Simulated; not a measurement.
in.yaml

```yaml
crystal:
  periodic: [false, false, false]
  atoms:
    - {symbol: Ge, position_ang: [0.000000, -0.035871, 0.645964]}
    - {symbol: C, position_ang: [0.000000, 0.061740, -1.235333]}
    - {symbol: N, position_ang: [0.000000, 0.040290, -2.393320]}
    - {symbol: H, position_ang: [0.000000, 1.289585, 1.425554]}
basis:
  gaussian: {orbitals: cc-pVDZ}
magnetization: {spin_polarized: false}
correlation: {method: ccsdt_q, electrons: outside_noble_gas}
```

```sh
$ dft run in.yaml --threads 1 --pin off --events-out ev --progress --plain --max-ram 2393MiB
```

Problem. Roughly how long does this take on 1 thread of Intel Xeon, shared host, and how much host memory?

Solution. 53 s wall and 0.31 GiB.

```
1139 factors; integrals over basis functions are off by at most 1.7e-7 eV
mean field evaluation 1: about -58996.5611 eV, gradient 2.8e1 eV
mean field evaluation 2: about -58996.6855 eV, gradient 2.8e1 eV
mean field evaluation 4: about -58999.0818 eV, gradient 3.1e0 eV
mean field evaluation 8: about -58999.1377 eV, gradient 5.8e-4 eV
mean field evaluation 16: about -58999.0101 eV, gradient 2.5e-1 eV
mean field evaluation 32: about -58994.5176 eV, gradient 7.5e-1 eV
mean field -58999.13768623 eV, -2168.1783189172 hartree, gradient 4.5e-6 eV, S^2 0.000000; 1 other end points of the search recorded, 0 dependent functions left out; unrestricted orbitals would lower it
16 core orbitals not correlated: weight in the atoms' cores, before any rotation towards them, 0.999 or more for the frozen orbitals, at most 0.001 for the correlated occupied ones
reference -58999.13768623 eV, -2168.1783189172 hartree; 7, 7 occupied and 37, 37 virtual orbitals, 1139 factors
second order -9.52457787 eV of doubles, -0.00000000 eV of singles
cycle   1  -9.59757049 eV  change   -7.3e-2 eV  update   1.2e-1
cycle   2  -10.24883348 eV  change   -6.5e-1 eV  update   5.7e-2
cycle   3  -10.58882373 eV  change   -3.4e-1 eV  update   2.7e-2
cycle   4  -10.57395761 eV  change    1.5e-2 eV  update   1.1e-2
cycle   5  -10.56438478 eV  change    9.6e-3 eV  update   6.7e-3
cycle   6  -10.57431612 eV  change   -9.9e-3 eV  update   2.9e-3
cycle   7  -10.57766581 eV  change   -3.3e-3 eV  update   1.8e-3
cycle   8  -10.57536831 eV  change    2.3e-3 eV  update   9.1e-4
cycle   9  -10.57434612 eV  change    1.0e-3 eV  update   5.2e-4
cycle  10  -10.57510885 eV  change   -7.6e-4 eV  update   2.6e-4
cycle  11  -10.57461784 eV  change    4.9e-4 eV  update   1.1e-4
cycle  12  -10.57461309 eV  change    4.8e-6 eV  update   4.8e-5
cycle  13  -10.57465502 eV  change   -4.2e-5 eV  update   2.4e-5
cycle  14  -10.57464546 eV  change    9.6e-6 eV  update   1.2e-5
cycle  15  -10.57463714 eV  change    8.3e-6 eV  update   6.6e-6
cycle  16  -10.57464556 eV  change   -8.4e-6 eV  update   3.5e-6
cycle  17  -10.57464632 eV  change   -7.6e-7 eV  update   1.7e-6
perturbative correction -0.05078152 eV, -0.0018661866 hartree
Total energy: -59009.76311408 eV, -2168.5687961883 hartree
```
